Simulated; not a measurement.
# What each rung costs, and what it gives

The pair of CO (SMILES [C-]#[O+], atoms 1–2) and CH2F2 (SMILES FCF, atoms 3–7), both closed shells, in one local arrangement (a lower one may exist), relaxed at PBE0-D4/def2-TZVP:

C1  (0.353, 0.293, -2.259)
O2  (-0.314, -0.092, -3.077)
F3  (-1.094, 0.586, 0.688)
C4  (0.046, -0.008, 1.110)
F5  (0.068, -1.275, 0.637)
H6  (0.899, 0.536, 0.698)
H7  (0.041, -0.041, 2.203)
(Å)

Interaction energies are counterpoise-corrected; the time is that of the whole pair.

Computed with an electronic-structure code (basis: as named in each row); correlated methods freeze the cores. B3LYP uses VWN-RPA correlation. Extrapolation: Hartree–Fock as exp(−7.88 √X), correlation as X^−2.97.

Times are rough, for one single point on 4 threads of a shared host (Intel Xeon Platinum 8375C).

The estimate by CCSD(T) at an estimated basis limit (MP2 extrapolated from triple and quadruple zeta, plus CCSD(T) − MP2 in triple zeta) is -0.052 eV.

```
   method        basis  time (s)  interaction energy (eV)  method less estimate
       HF       STO-3G   under 1                   -0.006                 0.046
   PBE-D4       STO-3G   under 1                   -0.041                 0.011
    SPW92     def2-SVP   under 1                   -0.082                -0.029
 B3LYP-D4        6-31G   under 1                   -0.065                -0.013
   PBE-D4     def2-SVP   under 1                   -0.060                -0.008
  PBE0-D4     def2-SVP   under 1                   -0.055                -0.003
   PBE-D4  def2-TZVPPD         1                   -0.058                -0.006
  wB97M-V     def2-SVP         1                   -0.049                 0.003
revPBE-D4  def2-TZVPPD         1                   -0.044                 0.008
  BLYP-D4  def2-TZVPPD         1                   -0.041                 0.011
  CCSD(T)     def2-SVP         1                   -0.023                 0.029
  PBE0-D4  def2-TZVPPD         1                   -0.053                -0.001
 B3LYP-D4  def2-TZVPPD         2                   -0.048                 0.004
 HSE06-D4  def2-TZVPPD         2                   -0.053                -0.001
r2SCAN-D4  def2-TZVPPD         2                   -0.051                 0.001
   B2PLYP  def2-TZVPPD         3                   -0.026                 0.026
   B97M-V  def2-TZVPPD         3                   -0.055                -0.002
  wB97X-V  def2-TZVPPD         3                   -0.056                -0.004
  wB97M-V  def2-TZVPPD         3                   -0.053                -0.001
      MP2  def2-QZVPPD         8                   -0.051                 0.001
  CCSD(T)  def2-TZVPPD        55                   -0.047                 0.005
```

The T1 diagnostic stays at or below 0.020.
